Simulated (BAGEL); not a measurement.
**C2H6O2 (ethane-1,1-diol): HF/3-21G (density fitting with qzvpp-jkfit)**

Aim: the energy change on altering one bond length of C2H6O2 (ethane-1,1-diol) at HF/3-21G (density fitting with qzvpp-jkfit), from 2 runs. 

The calculation is run with BAGEL 1.2.2.

### Step 1. Starting point

The species is C2H6O2 (10 atoms), typed as a singlet with charge 0. SMILES: `CC(O)O`. Geometry: relaxed at PBE0-D4/def2-TZVP.

Bond lengths: C1–C2 1.508 Å, C2–O3 1.403 Å, C2–O4 1.402 Å, C1–H5 1.090 Å, C1–H6 1.091 Å, C1–H7 1.094 Å, C2–H8 1.097 Å, O3–H9 0.962 Å, O4–H10 0.964 Å. Some angles: C1–C2–O3 107.2°, C1–C2–O4 112.8°, O3–C2–O4 111.3°, C1–C2–H8 110.8°, O3–C2–H8 110.6°, O4–C2–H8 104.1°, C2–C1–H5 110.0°, C2–C1–H6 110.6°, C2–C1–H7 109.8°, C2–O3–H9 107.5°.

### Step 2. The energy at HF/3-21G (density fitting with qzvpp-jkfit)

The input, job.json:

```json
{ "bagel" : [

{
  "title" : "molecule",
  "basis" : "3-21g",
  "df_basis" : "qzvpp-jkfit",
  "angstrom" : true,
  "geometry" : [
    { "atom" : "C", "xyz" : [   -0.477000,    0.980100,   -0.151400 ] },
    { "atom" : "C", "xyz" : [   -0.101200,   -0.477300,   -0.059500 ] },
    { "atom" : "O", "xyz" : [    0.155000,   -0.755600,    1.291500 ] },
    { "atom" : "O", "xyz" : [    0.997500,   -0.807800,   -0.865500 ] },
    { "atom" : "H", "xyz" : [   -0.674600,    1.250100,   -1.189100 ] },
    { "atom" : "H", "xyz" : [   -1.364700,    1.185600,    0.448200 ] },
    { "atom" : "H", "xyz" : [    0.341100,    1.597900,    0.230000 ] },
    { "atom" : "H", "xyz" : [   -0.911500,   -1.113000,   -0.438100 ] },
    { "atom" : "H", "xyz" : [    0.393800,   -1.685300,    1.355000 ] },
    { "atom" : "H", "xyz" : [    1.724700,   -0.225900,   -0.618500 ] }
  ]
},
{ "title" : "hf" },
{ "title" : "print", "file" : "orbitals.molden", "orbitals" : true }

]}
```

Launch:

```console
$ BAGEL_NUM_THREADS=1 BAGEL job.json > job.out
```

Log:

```text
* using 1 threads per process

  ===============================================================
  ===============================================================

  *** Geometry ***

  { "atom" : "C", "xyz" : [     -0.901399,      1.852121,     -0.286105 ] },
  { "atom" : "C", "xyz" : [     -0.191240,     -0.901966,     -0.112439 ] },
  { "atom" : "O", "xyz" : [      0.292908,     -1.427877,      2.440581 ] },
  { "atom" : "O", "xyz" : [      1.885002,     -1.526521,     -1.635558 ] },
  { "atom" : "H", "xyz" : [     -1.274809,      2.362347,     -2.247073 ] },
  { "atom" : "H", "xyz" : [     -2.578909,      2.240459,      0.846975 ] },
  { "atom" : "H", "xyz" : [      0.644586,      3.019593,      0.434637 ] },
  { "atom" : "H", "xyz" : [     -1.722485,     -2.103265,     -0.827889 ] },
  { "atom" : "H", "xyz" : [      0.744174,     -3.184755,      2.560579 ] },
  { "atom" : "H", "xyz" : [      3.259211,     -0.426889,     -1.168796 ] },

  Number of auxiliary basis functions:      412

  Since a DF basis is specified, we compute 2- and 3-index integrals:
    o Being stored without compression. Storage requirement is 0.008 GB

  Number of basis functions:       48
  Number of electrons      :       34

    * METHOD: MOLECULE                             0.12

  *** RHF ***

  === Nuclear Repulsion ===
   136.2675452299

      * DIIS with orbital gradients will be used.

  === RHF iteration (3-21g) ===
      0       -227.52409854          0.02949100           0.02
      1       -227.64396636          0.01424299           0.02
      2       -227.67325379          0.00187493           0.02
      3       -227.67417349          0.00041262           0.02
      4       -227.67421957          0.00010589           0.02
      5       -227.67422431          0.00001640           0.02
      6       -227.67422443          0.00000430           0.02
      7       -227.67422443          0.00000151           0.02
      8       -227.67422444          0.00000036           0.02
      9       -227.67422444          0.00000014           0.02
     10       -227.67422444          0.00000004           0.02
     11       -227.67422444          0.00000001           0.02
     12       -227.67422444          0.00000000           0.02
    * SCF iteration converged.

    * Permanent dipole moment:
           (   -0.040028,    -0.082273,     0.007091) a.u.

    * METHOD: HF                                   0.32

    * METHOD: PRINT                                0.01

  ===============================================================
```

Run time: 0.56 s. Hardware: 1 thread of Arm Neoverse V1, shared host.

### Step 3. The distorted shape at the same level

The input, hf.json:

```json
{ "bagel" : [

{
  "title" : "molecule",
  "basis" : "3-21g",
  "df_basis" : "qzvpp-jkfit",
  "angstrom" : true,
  "geometry" : [
    { "atom" : "C", "xyz" : [      -0.840577,       0.689169,      -0.274892 ] },
    { "atom" : "C", "xyz" : [      -0.464777,      -0.768231,      -0.182992 ] },
    { "atom" : "O", "xyz" : [      -0.208577,      -1.046531,       1.168008 ] },
    { "atom" : "O", "xyz" : [       0.633923,      -1.098731,      -0.988992 ] },
    { "atom" : "H", "xyz" : [      -1.038177,       0.959169,      -1.312592 ] },
    { "atom" : "H", "xyz" : [      -1.728277,       0.894669,       0.324708 ] },
    { "atom" : "H", "xyz" : [      -0.022477,       1.306969,       0.106508 ] },
    { "atom" : "H", "xyz" : [      -1.275077,      -1.403931,      -0.561592 ] },
    { "atom" : "H", "xyz" : [       0.030223,      -1.976231,       1.231508 ] },
    { "atom" : "H", "xyz" : [       1.724700,      -0.225900,      -0.618500 ] }
  ]
},

{
  "title" : "hf"
},

{
  "title" : "print",
  "file" : "orbitals.molden",
  "orbitals" : true
}

]}
```

Launch:

```console
$ BAGEL_NUM_THREADS=1 BAGEL hf.json > hf.out
```

Log:

```text
* using 1 threads per process

  ===============================================================
  ===============================================================

  *** Geometry ***

  { "atom" : "C", "xyz" : [     -1.588460,      1.302341,     -0.519471 ] },
  { "atom" : "C", "xyz" : [     -0.878301,     -1.451746,     -0.345805 ] },
  { "atom" : "O", "xyz" : [     -0.394153,     -1.977657,      2.207215 ] },
  { "atom" : "O", "xyz" : [      1.197941,     -2.076301,     -1.868924 ] },
  { "atom" : "H", "xyz" : [     -1.961870,      1.812567,     -2.480439 ] },
  { "atom" : "H", "xyz" : [     -3.265970,      1.690679,      0.613609 ] },
  { "atom" : "H", "xyz" : [     -0.042475,      2.469813,      0.201271 ] },
  { "atom" : "H", "xyz" : [     -2.409546,     -2.653045,     -1.061255 ] },
  { "atom" : "H", "xyz" : [      0.057113,     -3.734535,      2.327213 ] },
  { "atom" : "H", "xyz" : [      3.259211,     -0.426889,     -1.168796 ] },

  Number of auxiliary basis functions:      412

  Since a DF basis is specified, we compute 2- and 3-index integrals:
    o Being stored without compression. Storage requirement is 0.008 GB

  Number of basis functions:       48
  Number of electrons      :       34

    * METHOD: MOLECULE                             0.12

  *** RHF ***

  === Nuclear Repulsion ===
   134.2490353996

      * DIIS with orbital gradients will be used.

  === RHF iteration (3-21g) ===
      0       -227.39818867          0.03135104           0.02
      1       -227.53263747          0.01783016           0.02
      2       -227.58072921          0.00264921           0.02
      3       -227.58266042          0.00117847           0.02
      4       -227.58298288          0.00027608           0.02
      5       -227.58301943          0.00009598           0.02
      6       -227.58302229          0.00003635           0.02
      7       -227.58302289          0.00000954           0.02
      8       -227.58302294          0.00000398           0.02
      9       -227.58302294          0.00000215           0.02
     10       -227.58302294          0.00000071           0.02
     11       -227.58302294          0.00000038           0.02
     12       -227.58302294          0.00000012           0.02
     13       -227.58302294          0.00000006           0.02
     14       -227.58302294          0.00000003           0.02
     15       -227.58302294          0.00000001           0.02
     16       -227.58302294          0.00000001           0.02
    * SCF iteration converged.

    * Permanent dipole moment:
           (    0.006302,    -0.069643,     0.001640) a.u.

    * METHOD: HF                                   0.39

    * METHOD: PRINT                                0.01

  ===============================================================
```

It took 0.64 s on 1 thread of Arm Neoverse V1, shared host.

### Step 4. Summary of results

At HF/3-21G (density fitting with qzvpp-jkfit):

| quantity | value |
| --- | --- |
| first shape: total energy | -227.67422 Eh |
| first shape: dipole moment | 0.23 D |
| first shape: HOMO energy | -12.10 eV |
| first shape: LUMO energy | 7.18 eV |
| first shape: HOMO–LUMO gap | 19.28 eV |
| distorted shape: total energy | -227.58302 Eh |
| distorted shape: dipole moment | 0.18 D |
| distorted shape: HOMO energy | -11.81 eV |
| distorted shape: LUMO energy | 3.28 eV |
| distorted shape: HOMO–LUMO gap | 15.09 eV |
| energy change with the O4–H10 bond stretched from 0.964 to 1.445 Å | 2.482 eV |

In words: One bond (distorted shape) is far stretched, which a spin-restricted single reference describes badly; a broken-symmetry solution may lie lower. With the O4–H10 bond stretched from 0.964 to 1.445 Å the energy rises by 2.48 eV (239 kJ/mol). The first shape isn't relaxed at this level, so the change isn't measured from a minimum. A restricted reference can't describe the breaking bond well at this length.
